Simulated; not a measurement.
Compare A (`C=CC(=C)N`) with its isomer B (`C=C=C(C)N`).

Calculated with an electronic-structure code (gas phase, PBE0-D4/def2-TZVP geometries, no zero-point term in ΔE). CCSD(T)/CBS adds triple-zeta CCSD(T) − MP2 to the extrapolated MP2 energy (def2 sets, frozen cores). DFT in def2-TZVPP. B3LYP here is the variant with VWN-RPA as its local correlation; programs differ in this. Each species was taken in one conformer, which may not be the lowest.

Problem. Which isomer does CCSD(T)/CBS put lower? Give the gap. (Estimate.)

Solution. Computed: A, by 64.8 kJ/mol.

Problem. Give E(B) − E(A) in kJ/mol with CCSD(T)/def2-TZVPP, LDA (SPW92), HF/def2-TZVPP, CCSD/def2-TZVPP, B3LYP, ωB97M-V, PBE0-D4. (An estimate is asked.)

Solution. The calculation gave: CCSD(T)/def2-TZVPP 64.2, LDA (SPW92) 58.8, HF/def2-TZVPP 65.5, CCSD/def2-TZVPP 63.0, B3LYP 57.8, ωB97M-V 59.1, PBE0-D4 59.0. None reverses the order clearly.

Problem. Does the order hold for the free energy at 298.15 K (harmonic terms from PBE0-D4)? (Best estimate.)

Solution. Computed: Yes: G(B) − G(A) = +60.2 kJ/mol, for one conformer each.

Largest T1 diagnostic: 0.012.

From PBE to PBE0 (25 % exact exchange), in def2-TZVPP and without D4, E(B) − E(A) moves by +3.0 kJ/mol. At CCSD(T), def2-SVP lies −3.5 kJ/mol from the extrapolated value and def2-TZVPP −0.7 kJ/mol.

Wall times of runs on species here (12 atoms): PBE0-D4/def2-TZVPP single point (2 runs), 1.7 to 4.5 s each; B97M-V/def2-TZVPP single point (2 runs), 4.2 to 4.3 s each; PBE0-D4/def2-TZVP relaxation (2 runs), 14 to 21 s each; PBE0-D4/def2-TZVP vibrational analysis (2 runs), 93 to 99 s each. They ran on 4 threads of Intel Xeon Platinum 8581C (where recorded). Some hosts were shared with other jobs. The program was a development build.
